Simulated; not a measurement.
Geometry (Å), basis cc-pVTZ-DK:
```xyz
9

C     -0.01250    -0.16830     1.14391
N      0.06211     0.65090     0.00292
C     -0.01858    -0.15746    -1.14537
H      0.80260    -0.95701     1.22955
H      0.04683     0.42338     2.07234
H     -0.96149    -0.78872     1.23503
H      0.79604    -0.94531    -1.24279
H      0.03584     0.44298    -2.06846
H     -0.96806    -0.77701    -1.23731
```

Output of a run of the program:

```
Functional definition: HF
integrals: 0.55 GiB planned
989 factors; integrals over basis functions are off by at most 8.9e-4 eV
mean field: 0.51 GiB planned
mean field evaluation 1: about -3636.0188 eV, gradient 2.2e1 eV
mean field evaluation 2: about -3636.0212 eV, gradient 2.2e1 eV
mean field evaluation 4: about -3637.5421 eV, gradient 4.4e0 eV
mean field evaluation 8: about -3637.5894 eV, gradient 2.5e-4 eV
mean field evaluation 16: about -3637.5877 eV, gradient 5.5e-1 eV
mean field -3637.58940452 eV, -133.6789449694 hartree, gradient 1.7e-6 eV, S^2 0.000000; 0 other end points of the search recorded, 0 dependent functions left out
3 core orbitals not correlated
reference -3637.58940452 eV, -133.6789449694 hartree; 10, 10 occupied and 161, 161 virtual orbitals, 989 factors
second order -16.16023063 eV of doubles, -0.00000000 eV of singles
coupled cluster: 0.95 GiB planned
cycle   1  -16.40258076 eV  change   -2.4e-1 eV  update   9.3e-2
cycle   2  -16.79897281 eV  change   -4.0e-1 eV  update   2.8e-2
cycle   3  -16.90449727 eV  change   -1.1e-1 eV  update   1.7e-2
cycle   4  -16.90054953 eV  change    3.9e-3 eV  update   5.1e-3
cycle   5  -16.89843904 eV  change    2.1e-3 eV  update   2.9e-3
cycle   6  -16.89892385 eV  change   -4.8e-4 eV  update   1.0e-3
cycle   7  -16.89854124 eV  change    3.8e-4 eV  update   3.0e-4
cycle   8  -16.89848732 eV  change    5.4e-5 eV  update   8.9e-5
cycle   9  -16.89851942 eV  change   -3.2e-5 eV  update   2.5e-5
cycle  10  -16.89851058 eV  change    8.8e-6 eV  update   1.0e-5
perturbative correction -0.70822547 eV, -0.0260268059 hartree
Total energy: -3655.19614057 eV, -134.3259805849 hartree
Relativity: scalar
```

Problem. Write an input that produces this run.

Solution. This is not unique; one that fits is 
Input:
```yaml
crystal:
  periodic: [false, false, false]
  atoms:
    - {symbol: C, position_ang: [-0.01250278, -0.16829834, 1.14391076]}
    - {symbol: N, position_ang: [0.06210633, 0.65089648, 0.00291556]}
    - {symbol: C, position_ang: [-0.01858037, -0.15746407, -1.14536995]}
    - {symbol: H, position_ang: [0.80260144, -0.95701479, 1.22954715]}
    - {symbol: H, position_ang: [0.04682900, 0.42338074, 2.07234418]}
    - {symbol: H, position_ang: [-0.96149308, -0.78871542, 1.23502697]}
    - {symbol: H, position_ang: [0.79603786, -0.94531417, -1.24279419]}
    - {symbol: H, position_ang: [0.03583597, 0.44297756, -2.06846351]}
    - {symbol: H, position_ang: [-0.96805666, -0.77701480, -1.23731438]}
basis:
  gaussian:
    orbitals: cc-pVTZ-DK
total_charge: -1
magnetization: {spin_polarized: false}
correlation: {method: ccsd_t, electrons: outside_noble_gas}
```
